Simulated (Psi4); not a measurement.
Interaction energy of CH4 ··· C2H6 (SMILES C and CC). Monomers: optimised at B3LYP-D3(BJ) (def2-TZVP), held rigid. Orientation: lowest of the rigid-body minima from ten starts at GFN2-xTB. Only R, the distance of the centres of mass, is varied, so the lowest point isn't the relaxed dimer.

Calculation: SAPT0/jun-cc-pVDZ, frozen core in Psi4.

Components in kcal/mol:

```tsv
R / Å	electrostatics	exchange	induction	dispersion	total
3.37	-1.35	4.40	-0.27	-2.04	0.74
3.53	-0.81	2.63	-0.16	-1.53	0.12
3.79	-0.36	1.13	-0.07	-0.99	-0.28
3.96	-0.21	0.64	-0.04	-0.75	-0.35
4.20	-0.10	0.29	-0.02	-0.51	-0.34
4.38	-0.06	0.16	-0.01	-0.39	-0.30
4.65	-0.03	0.06	0.00	-0.27	-0.23
4.93	-0.01	0.02	0.00	-0.18	-0.17
5.49	0.00	0.00	0.00	-0.09	-0.09
6.18	0.00	0.00	0.00	-0.04	-0.05
7.13	0.00	0.00	0.00	-0.02	-0.02
8.42	0.00	0.00	0.00	-0.01	-0.01
```
